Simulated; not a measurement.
Potential energy surface of CHN, singlet: collinear H-C-N surface. Scanned: H-C distance and C-N distance.

Calculation: CCSDT(Q) on RHF/cc-pVDZ, frozen core run with an electronic-structure code.

Energy in kcal/mol above the lowest grid point; x is the H-C distance (Å), y the C-N distance (Å).

```
|@@@@@@@@@xx|
|@@@@@@@@xxx|
|%######%@@@|
|*+====++*#%|
|=-::::-==**|
|:......:-=+|
|:     ..:==|
|.      .:-=|
|:.   ..:-=+|
|=-:::--=+*#|
|%#####%@@@@|
```
Scale: ten equal steps from 0.0 (start of ' ') to 109.1 (end of '@'), in the order ' .:-=+*#%@'; the grid is uneven: x = 0.91, 0.98, 1.04, 1.08, 1.14, 1.20, 1.26, 1.34, 1.42, 1.53, 1.60 (left to right), y = 0.98, 1.05, 1.11, 1.17, 1.23, 1.28, 1.35, 1.43, 1.53, 1.64, 1.72 (bottom to top). An 'x' in the map marks a point without a reliable result.

Values above 109 kcal/mol are shown as the top step.

Question: Where are the minima of this surface on the grid?

Answer: Points that lie below all their neighbours on the grid (none is named beside a point without a result): x = 1.08, y = 1.17 (0.0 kcal/mol).
